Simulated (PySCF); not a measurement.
Bonds broken one at a time in the series NC-X. Gas-phase values, no solvent. Strings in code marks are SMILES.

All values below come from PBE-D3(BJ)/def2-TZVP (PySCF). 

```
species                        dipole moment (D)
-----------------------------  -----------------
whole molecule (`N#CC`)                     3.95
radical fragment (`[C]#N`)            (withheld)
radical fragment (`C[CH]C`)           (withheld)
radical fragment (`O=[CH]`)                 1.48
whole molecule (`O=C(C#N)C`)                3.47
radical fragment (`[C](C)=O`)               2.47
whole molecule (`CSC#N`)                    4.24
whole molecule (`N#CC=C`)                   3.90
```

**Question.** Some entries are withheld; supply them.

**Answer.** 
- radical fragment (`[C]#N`), dipole moment (D): 1.13
- radical fragment (`C[CH]C`), dipole moment (D): 0.21
